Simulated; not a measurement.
C2H6S, charge +1, doublet, at a GFN2-xTB geometry (a state made from the parent by changing its charge; the spin is typed, not shown lowest). Base run: B3LYP/STO-3G.

The program was given this input:
Input:
```yaml
crystal:
  periodic: [false, false, false]
  atoms:
    - {symbol: C, position_ang: [1.28089259, 0.21169350, 0.68335560]}
    - {symbol: S, position_ang: [0.01499802, 0.28322653, -0.56655118]}
    - {symbol: C, position_ang: [-1.30390679, -0.64629964, 0.18600725]}
    - {symbol: H, position_ang: [1.54226619, -0.82365746, 0.90480822]}
    - {symbol: H, position_ang: [2.15771555, 0.74065689, 0.31689816]}
    - {symbol: H, position_ang: [0.93231569, 0.67887698, 1.60539170]}
    - {symbol: H, position_ang: [-0.98486767, -1.67128238, 0.37976291]}
    - {symbol: H, position_ang: [-2.15303809, -0.65232660, -0.49358934]}
    - {symbol: H, position_ang: [-1.59627479, -0.19625504, 1.13537012]}
basis:
  gaussian:
    orbitals: STO-3G
hamiltonian:
  xc: b3lyp
total_charge: 1
magnetization: {spin_polarized: true, initial_magnetization: 1}
```

Variants of this job, named by their change:

| change | ΔE vs base (kcal/mol) | <S^2> |
|---|---|---|
| base | 0.000 | 0.752 |
| charge = 0; multiplicity = 1 | -149.1 | 0.000 |
| charge = 1; multiplicity = 4 | 240.0 | 3.751 |
| charge = 1; multiplicity = 6; reference = restricted open-shell | 493.4 | 8.750 |
| charge = 1; multiplicity = 6 | 493.1 | 8.752 |
| charge = 2; multiplicity = 1 | 391.7 | 0.000 |
| charge = 3; multiplicity = 2; reference = restricted open-shell | 991.8 | 0.750 |
| charge = 3; multiplicity = 2 | 991.5 | 0.753 |
| reference = restricted open-shell | 0.267 | 0.750 |
| charge = 2; multiplicity = 3 | 411.2 | 2.003 |

All states are at the same geometry, so the differences are vertical. Another spin state of an ion may lie lower. Anions depend strongly on diffuse functions, and one that lies above the neutral species isn't bound at this level. A row whose <S^2> is well above S(S+1) is a mixture of spin states.
